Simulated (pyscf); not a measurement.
# Routes from H₂Si=S (SMILES [SiH2]=S) + H₂S (SMILES S)

Candidate steps break at most two bonds and form at most two. Each was searched with GFN2-xTB (tblite) first. Structures and frequencies: ωB97X-D3(BJ)/def2-SVP in PySCF. Energies: ωB97M-D3(BJ)/def2-TZVP, kJ/mol, from the separated reactants, singlet surface; ΔG‡ with ideal gas, 1 atm, RRHO with modes under 100 cm⁻¹ raised to 100, one conformer, R ln 2 for chiral ones without a mode under 150 cm⁻¹.

```
products                                                             type    ΔE‡      ΔE  ΔG‡ 298 K  ΔG‡ 900 K  ν‡ (cm⁻¹)
-----------------------  ------------------------------------------------  -----  ------  ---------  ---------  ---------
HS–SiH₂–SH               addition across a multiple bond or ene-type step  -14.4  -178.5       27.3      113.3       853i
S=SiH–SH + H₂                                        four-centre exchange   64.0   -67.2      106.7      194.2      1296i
:HSi–SH [singlet] + H₂S                       concerted two-bond exchange  155.6   +38.7      187.6      269.9      1578i
H₃Si–S–SH                addition across a multiple bond or ene-type step  215.6   -74.0      256.2      334.9       411i
HS–SH + SiH₂ [singlet]                        concerted two-bond exchange  229.7  +210.2      265.6      339.9       988i
```

Row 1: On the reactant side the descent ends in an adduct with a S–Si contact, 56.5 kJ/mol under the separated species and 26.3 kJ/mol under the saddle at ωB97X-D3(BJ)/def2-TZVP. Row 2: On the reactant side the descent ends in an adduct with a S–Si contact, 56.5 kJ/mol under the separated species and 109.5 kJ/mol under the saddle at ωB97X-D3(BJ)/def2-TZVP. Row 5: On the product side the descent ends in an adduct with a S–Si contact, 100.5 kJ/mol under the separated species and 109.5 kJ/mol under the saddle at ωB97X-D3(BJ)/def2-TZVP. 

Candidates for which no direct saddle was found, with how the search ended (this doesn't prove that none exists):
- :HSi–S–SH + H₂: saddle search did not converge

Plain bond fissions and candidates not yet searched are not listed, and one of them may be faster. Each barrier is that of the saddle found; lower ones may exist. One closed-shell reference is unstable to symmetry breaking; treat the single-reference values with care.
